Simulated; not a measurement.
Ideal-gas functions of thiophene (`c1ccsc1`) at 400 K and 1 bar, from a frequency run at PBE0-D4/def2-TZVP.

Molar mass 84.14 g/mol, point group C2v (symmetry number 2), electronic degeneracy 1, moments of inertia 62.203, 92.266, 154.469 u Å². Harmonic wavenumbers (cm⁻¹, unscaled): 470, 585, 625, 697, 731, 777, 870, 887, 893, 923, 1070, 1100, 1103, 1281, 1406, 1464, 1566, 3221, 3235, 3267, 3270.

Use S(trans) = R[1.5 ln M + 2.5 ln T − 1.1517]; rotational temperatures θ = 24.2544 K / I; S(rot) = R[ln(√π/σ · √(T³/θAθBθC)) + 1.5]; for each mode x = 1.438777 ν̃/T, S = R[x/(eˣ − 1) − ln(1 − e⁻ˣ)] and H = RT x/(eˣ − 1); 1 cm⁻¹ = 0.0119627 kJ/mol; R = 8.31446 J/(mol·K).

Q: By hand: the entropy, in J/(mol·K).

A: Translation 170.2. Rotation: θ = 0.3899, 0.2629, 0.157 K, giving 103.4. Vibration, mode by mode: 4.87, 3.51, 3.13, 2.56, 2.32, 2.04, 1.56, 1.49, 1.46, 1.34, 0.88, 0.80, 0.80, 0.47, 0.32, 0.27, 0.20, 0.00, 0.00, 0.00, 0.00, in all 28.0. Electronic 0.0. Sum 301.6 J/(mol·K).

Q: By hand: H − E and G − E in kJ/mol, counted from the electronic energy.

A: Zero-point energy ½ × 29441 × 0.0119627 = 176.1; thermal vibration 8.2; translation, rotation and pV give 4 RT = 13.3. H − E = 197.6 kJ/mol, and G − E = 197.6 − 400 × 301.6/1000 = 77.0 kJ/mol.

Vibration gives 9 % of the entropy.

Wall times of runs on this molecule (9 atoms): PBE0-D4/def2-TZVP relaxation, 18 s; PBE0-D4/def2-TZVP vibrational analysis, 1.9 min. They ran on 4 threads of AMD EPYC 7R43. The hosts were shared with other jobs. The program was a development build.
